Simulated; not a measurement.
A nudged elastic band was laid between two geometries of CH7AlO (10 atoms, charge 0, multiplicity 1).

Method: RKS PBE-D4/6-31G* in the program.

* movable images: 7
* climbing image: yes
* spring: 5.0 eV/Å²
* optimiser: quadratic models (default)
* start path: through a guess of the saddle point
* force threshold: 0.05 eV/Å
* iteration limit: 60
* end points: relaxed

Image 0:

```xyz
10
Properties=species:S:1:pos:R:3
Al 0.082 -0.071 0.023
H 0.054 0.845 1.354
H 1.471 -0.349 -0.745
H -1.268 -0.105 -0.876
O -0.144 -1.845 0.987
C -0.459 -3.000 0.163
H 0.362 -3.075 -0.564
H -0.485 -3.903 0.794
H -1.414 -2.855 -0.368
H -0.834 -1.739 1.676
```

Image 8:

```xyz
10
Properties=species:S:1:pos:R:3
Al 0.114 -0.388 -0.991
H -0.298 -0.846 3.107
H 1.218 0.751 -0.846
H -1.120 -0.394 -2.015
O 0.297 -1.735 0.073
C -0.535 -2.882 0.151
H 0.063 -3.792 -0.049
H -0.956 -2.968 1.171
H -1.378 -2.856 -0.571
H -0.039 -0.988 2.415
```

(1) What changes between the two ends?

(2) What energy profile does the band end with?

(3) What is the geometry of the highest image?

The band took 15 iterations and roughly 2.7 core-minutes.

Results:

(1) Bonds broken: Al1–H2, O5–H10. Bonds formed: H2–H10. CH7AlO becomes CH5AlO + H2.

(2) The forces met the threshold. The highest image is number 4 of 0 to 8, 13.6 kcal/mol above the first end and 19.3 kcal/mol above the last; the last end lies 5.7 kcal/mol below the first. The profile has 2 maxima (images 1, 4) with wells between them (image 3): this band takes more than one step, which may be the mechanism or a detour left from its start path. A vibrational analysis at the climbing image gives one clearly imaginary mode, 1107i cm⁻¹: a first-order saddle point. The orbitals stay closed-shell, which can raise the energy where a bond breaks towards radicals; this wasn't checked here.

| image | path coordinate (Å) | energy (kcal/mol) | Al1–H2 (Å) | O5–H10 (Å) | H2–H10 (Å) |
| --- | --- | --- | --- | --- | --- |
| 0 | 0.00 | 0.0 | 1.62 | 0.98 | 2.75 |
| 1 | 1.11 | 1.1 | 1.62 | 0.98 | 2.54 |
| 2 | 2.21 | 1.0 | 1.62 | 0.98 | 2.57 |
| 3 | 3.32 | 0.7 | 1.63 | 0.98 | 2.33 |
| 4 | 4.43 | 13.6 | 1.80 | 1.27 | 1.06 |
| 5 | 5.57 | -4.2 | 2.60 | 2.39 | 0.76 |
| 6 | 6.71 | -4.9 | 3.01 | 2.64 | 0.75 |
| 7 | 7.86 | -5.6 | 3.60 | 2.59 | 0.75 |
| 8 | 9.00 | -5.7 | 4.14 | 2.48 | 0.75 |

(3) 
```xyz
10
Properties=species:S:1:pos:R:3
Al -0.104 -0.191 -0.148
H -0.208 -0.275 1.650
H 1.094 0.772 -0.575
H -1.578 -0.193 -0.772
O 0.468 -1.939 0.337
C -0.439 -3.043 0.187
H 0.020 -3.945 0.624
H -1.404 -2.847 0.693
H -0.636 -3.221 -0.884
H 0.153 -1.217 1.332
```

Run time: 2.7 min on 1 thread of AMD EPYC 7R43 64-Core Processor (Zen 3), with other jobs on the host, peak memory 0.13 GiB.
